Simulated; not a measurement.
Job for the program: R-B97M-V/def2-TZVPPD on H2O (SMILES O). Files ending in .json are basis or fitting sets from the Basis Set Exchange.

Input:
```yaml
crystal:
  periodic: [false, false, false]
  atoms:
    - {symbol: O, position_ang: [-0.01867044, 0.10951653, 4.34010652]}
    - {symbol: H, position_ang: [0.75050693, 0.51458459, 4.75543896]}
    - {symbol: H, position_ang: [-0.78630021, 0.50547063, 4.76685954]}
basis:
  gaussian:
    orbitals: def2-TZVPPD.json
hamiltonian:
  xc: {name: B97M-V}
scf: {lower_state_search: off}
```

It printed:

```
WARN dft: RAYON_NUM_THREADS=1 ignored (pool sized by the plan → 1); use --threads N
Functional definition: B97M-V
these checks for a lower state are left out or cut short: stability, starts, cluster_reference, orbital_swaps, neighbouring_geometries, increment
integrals: 0.01 GiB planned
302 factors; their error is unknown
mean field: 0.14 GiB planned
mean field evaluation 1: about -2075.4004 eV, gradient 5.3e1 eV
mean field evaluation 2: about -2060.7946 eV, gradient 1.0e2 eV
mean field evaluation 4: about -2080.0103 eV, gradient 7.6e-1 eV
mean field evaluation 8: about -2080.0117 eV, gradient 2.1e-2 eV
mean field evaluation 16: about -2080.0117 eV, gradient 4.3e-7 eV
mean field -2080.01172288 eV, -76.4390209334 hartree, gradient 4.3e-7 eV, S^2 0.000000; 0 other end points of the search recorded, 0 dependent functions left out
reference -2080.01178067 eV, -76.4390230569 hartree; 5, 5 occupied and 69, 69 virtual orbitals, 302 factors
Total energy: -2080.01178067 eV, -76.4390230569 hartree
Checks for a lower state left out: stability, starts, cluster_reference, orbital_swaps, neighbouring_geometries, increment
```

Self-consistency was reached.

Cost: roughly 1.1 core-seconds.
